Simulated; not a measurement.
C₂H₇N, triplet, at the geometry of the source list (a higher spin typed on purpose: for a closed-shell molecule this is an excited state); CCSD(T)/6-31G*.

The program was given this input:
Input:
```yaml
crystal:
  periodic: [false, false, false]
  atoms:
    - {symbol: C, position_ang: [1.04930000, 0.47290000, -0.01710000]}
    - {symbol: C, position_ang: [-0.08340000, -0.53590000, -0.15270000]}
    - {symbol: N, position_ang: [-1.36590000, 0.14560000, -0.05470000]}
    - {symbol: H, position_ang: [2.01030000, -0.01720000, -0.14770000]}
    - {symbol: H, position_ang: [0.93970000, 1.24960000, -0.76830000]}
    - {symbol: H, position_ang: [1.02580000, 0.93820000, 0.96610000]}
    - {symbol: H, position_ang: [0.04450000, -1.33070000, 0.60370000]}
    - {symbol: H, position_ang: [-0.04180000, -1.00560000, -1.13970000]}
    - {symbol: H, position_ang: [-2.12890000, -0.51750000, -0.13890000]}
    - {symbol: H, position_ang: [-1.44980000, 0.60060000, 0.84920000]}
basis:
  gaussian:
    orbitals: 6-31G*
magnetization: {spin_polarized: true, initial_magnetization: 2}
correlation: {method: ccsd_t, electrons: outside_noble_gas}
accuracy: high
```

What the program printed (banner, timings and long lists left out):

```
Functional definition: HF
1445 factors; integrals over basis functions are off by at most 3.1e-9 eV
mean field evaluation 1: about -3643.1203 eV, gradient 1.7e1 eV
mean field evaluation 2: about -3643.1195 eV, gradient 1.7e1 eV
mean field evaluation 4: about -3645.8489 eV, gradient 3.4e0 eV
mean field evaluation 8: about -3646.2051 eV, gradient 9.8e-2 eV
mean field evaluation 16: about -3645.3153 eV, gradient 7.3e0 eV
mean field evaluation 32: about -3646.2050 eV, gradient 3.5e-4 eV
mean field evaluation 64: about -3644.6682 eV, gradient 1.1e-2 eV
mean field evaluation 96: about -3642.2987 eV, gradient 6.1e0 eV
mean field evaluation 128: about -3643.2091 eV, gradient 6.8e0 eV
mean field evaluation 160: about -3640.8699 eV, gradient 9.0e0 eV
mean field -3646.20504903 eV, -133.9955640654 hartree, gradient 4.6e-8 eV, S^2 2.009578; 5 other end points of the search recorded, 0 dependent functions left out
determinant -3646.20504903 eV, -133.9955640654 hartree, with singles and doubles -3658.46561388 eV, -134.4461315130 hartree
determinant -3644.66820904 eV, -133.9390862375 hartree, with singles and doubles -3656.83765986 eV, -134.3863053061 hartree
determinant -3643.62408564 eV, -133.9007154101 hartree, with singles and doubles -3656.21223009 eV, -134.3633211860 hartree
3 core orbitals not correlated
reference -3646.20504903 eV, -133.9955640654 hartree; 11, 9 occupied and 45, 47 virtual orbitals, 1445 factors
second order -11.03258172 eV of doubles, -0.00000000 eV of singles
cycle   1  -12.26048546 eV  change    7.9e-5 eV  update   1.8e-3
cycle   2  -12.26086794 eV  change   -3.8e-4 eV  update   1.4e-3
cycle   3  -12.26021126 eV  change    6.6e-4 eV  update   7.5e-4
cycle   4  -12.26048370 eV  change   -2.7e-4 eV  update   4.0e-4
cycle   5  -12.26122152 eV  change   -7.4e-4 eV  update   1.3e-4
cycle   6  -12.26144256 eV  change   -2.2e-4 eV  update   6.5e-5
cycle   7  -12.26134553 eV  change    9.7e-5 eV  update   3.0e-5
cycle   8  -12.26132203 eV  change    2.4e-5 eV  update   1.3e-5
cycle   9  -12.26132692 eV  change   -4.9e-6 eV  update   7.6e-6
cycle  10  -12.26132635 eV  change    5.7e-7 eV  update   3.1e-6
cycle  11  -12.26132488 eV  change    1.5e-6 eV  update   1.6e-6
cycle  12  -12.26132236 eV  change    2.5e-6 eV  update   9.6e-7
cycle  13  -12.26132235 eV  change    7.9e-9 eV  update   5.5e-7
cycle  14  -12.26132291 eV  change   -5.5e-7 eV  update   3.0e-7
cycle  15  -12.26132307 eV  change   -1.6e-7 eV  update   1.5e-7
cycle  16  -12.26132309 eV  change   -1.8e-8 eV  update   7.1e-8
cycle  17  -12.26132307 eV  change    1.8e-8 eV  update   4.3e-8
cycle  18  -12.26132306 eV  change    1.2e-8 eV  update   2.9e-8
cycle  19  -12.26132300 eV  change    5.9e-8 eV  update   1.1e-7
cycle  20  -12.26132298 eV  change    2.2e-8 eV  update   2.9e-8
cycle  21  -12.26132297 eV  change    6.5e-9 eV  update   1.0e-8
cycle  22  -12.26132297 eV  change    1.7e-9 eV  update   5.1e-9
cycle  23  -12.26132297 eV  change   -1.2e-9 eV  update   2.4e-9
cycle  24  -12.26132297 eV  change  -9.1e-10 eV  update   1.0e-9
perturbative correction -0.33275635 eV, -0.0122285703 hartree
Total energy: -3658.79912835 eV, -134.4583879438 hartree
```
